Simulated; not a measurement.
We consider wurtzite ZnSe (metastable phase), described by PBEsol (plane waves, PAW).

Run with plane-wave cutoff 520 eV, 12×12×6 k mesh (along the axes of the cell as run), Fermi–Dirac smearing 0.01 eV, scalar-relativistic PAW data made under PBE.

Shape and atoms are relaxed at each volume.

Pressure at four volumes; x = ln(V/22.362 Å³). One pressure is withheld.

| V (Å³/atom) | x | P (GPa) |
|---|---|---|
| 21.467 | -0.0408 | 2.90 |
| 22.362 | 0.0000 | 0.00 |
| 22.809 | 0.0198 | -1.22 |
| 23.256 | 0.0392 | ? |

Task: Pass a parabola P(x) through the three rows shown, estimate the bulk modulus and its pressure derivative near zero pressure, and predict the withheld pressure.

Result: Slopes between the rows: (0.00 − (2.90))/(0.0000 − (-0.0408)) = -71.08 and (-1.22 − (0.00))/(0.0198 − (0.0000)) = -61.62 GPa. Their difference over the span 0.0606 is c = 9.46/0.0606 = 156.1 GPa, so P(x) = 2.90 + (-71.08)(x − (-0.0408)) + 156.1 (x − (-0.0408))(x − (0.0000)). At the middle row B = −dP/dx = −[-71.08 + 156.1 × 0.0408] = 64.7 GPa, and B′ = dB/dP = 2c/B = 4.8. At x = 0.0392 the parabola gives -2.30 GPa; the run gives -2.32 GPa. The Birch–Murnaghan fit to the energies at all volumes has B0 = 64.7 GPa and B′ = 4.5.

Note: the bulk modulus comes from volumes at which shape and atoms were relaxed.
